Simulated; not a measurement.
Input file:

```yaml
crystal:
  periodic: [false, false, false]
  atoms:
    - {symbol: Br, position_ang: [0.000000, -0.027447, 0.002959]}
    - {symbol: H, position_ang: [0.000000, 1.202929, -1.283344]}
    - {symbol: H, position_ang: [0.000000, 0.972928, 1.048806]}
basis:
  gaussian: {orbitals: 6-31G}
total_charge: 1
magnetization: {spin_polarized: false}
correlation: {method: mp2, electrons: outside_noble_gas}
accuracy: high
```

```sh
$ dft run in.yaml --threads 1 --pin off --events-out ev --progress --plain --max-ram 2393MiB
```

Task: Roughly how long does this take on 1 thread of Arm Neoverse V2, shared host, and how much host memory?

Result: 0.36 s wall and 0.15 GiB.

```
505 factors; integrals over basis functions are off by at most 3.9e-9 eV
mean field evaluation 1: about -70008.0860 eV, gradient 1.8e1 eV
mean field evaluation 2: about -70008.0901 eV, gradient 1.8e1 eV
mean field evaluation 4: about -70009.2543 eV, gradient 1.2e0 eV
mean field evaluation 8: about -70009.2602 eV, gradient 9.5e-4 eV
mean field -70009.26019044 eV, -2572.7928580177 hartree, gradient 4.6e-8 eV, S^2 0.000000; 0 other end points of the search recorded, 0 dependent functions left out
14 core orbitals not correlated: weight in the atoms' cores, before any rotation towards them, 1.000 or more for the frozen orbitals, at most 0.000 for the correlated occupied ones
reference -70009.26019044 eV, -2572.7928580177 hartree; 4, 4 occupied and 15, 15 virtual orbitals, 505 factors
second order -1.64652788 eV of doubles, -0.00000000 eV of singles
Total energy: -70010.90671832 eV, -2572.8533668012 hartree
```
